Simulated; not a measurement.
C₄⁺. The state is a doublet with charge 1. Geometry r2SCAN-D4/def2-TZVP.

```xyz
4

C    -0.780    0.423   -0.713
C     0.744   -0.518    0.778
C     0.283   -0.448   -0.617
C    -0.247    0.544    0.552
```

B3LYP takes the VWN-RPA correlation. At r2SCAN-D4/def2-TZVP, B3LYP-D4/6-31G, PBE0-D4/def2-SVP the charge 1 doublet is spin-contaminated (final ⟨S²⟩ up to 1.17, 0.75 for a pure state). The structure comes from a short search, and lower isomers may exist.

**Question.** Estimate the α-spin orbital energies around the gap (eV) with PBE-D4/def2-TZVP, r2SCAN-D4/def2-TZVP, B97M-V/def2-TZVP, B3LYP-D4/6-31G, PBE0-D4/def2-SVP.

**Answer.** 
| orbital | PBE-D4/def2-TZVP | r2SCAN-D4/def2-TZVP | B97M-V/def2-TZVP | B3LYP-D4/6-31G | PBE0-D4/def2-SVP |
| --- | --- | --- | --- | --- | --- |
| HOMO−5 | -22.55 | -23.20 | -23.54 | -24.64 | -24.61 |
| HOMO−4 | -19.53 | -19.75 | -19.64 | -20.72 | -20.99 |
| HOMO−3 | -18.99 | -19.26 | -19.46 | -20.64 | -20.66 |
| HOMO−2 | -18.21 | -18.92 | -18.80 | -19.69 | -20.17 |
| HOMO−1 | -15.30 | -15.80 | -15.73 | -16.51 | -16.94 |
| HOMO | -15.16 | -15.42 | -15.48 | -16.08 | -16.30 |
| LUMO | -13.50 | -12.89 | -13.11 | -12.53 | -12.11 |
| LUMO+1 | -12.01 | -11.65 | -11.55 | -11.41 | -11.00 |
| LUMO+2 | -10.18 | -9.95 | -9.93 | -9.59 | -9.32 |
| LUMO+3 | -8.13 | -7.45 | -7.36 | -7.15 | -6.68 |
| LUMO+4 | -4.29 | -3.41 | -3.72 | -3.28 | -2.35 |
| LUMO+5 | -3.15 | -2.11 | -2.75 | -0.76 | -0.32 |
| β HOMO | -14.79 | -15.16 | -15.17 | -15.72 | -16.09 |
| β LUMO | -13.69 | -13.11 | -13.56 | -13.02 | -12.56 |

Wall time of the runs with 4 atoms in the input: B3LYP-D4/6-31G single point, 0.5 s; PBE0-D4/def2-SVP single point, 0.6 s; PBE-D4/def2-TZVP single point, 1.1 s; r2SCAN-D4/def2-TZVP single point, 2.2 s; B97M-V/def2-TZVP single point, 3.1 s. They ran on 4 threads of Arm Neoverse V1. Launch command: `dft run in.yaml --threads 4 --pin off --events-out ev --progress --plain --max-ram 3916MiB`. Each time covers all that its run computed. The hosts were shared, and the program was a development build.
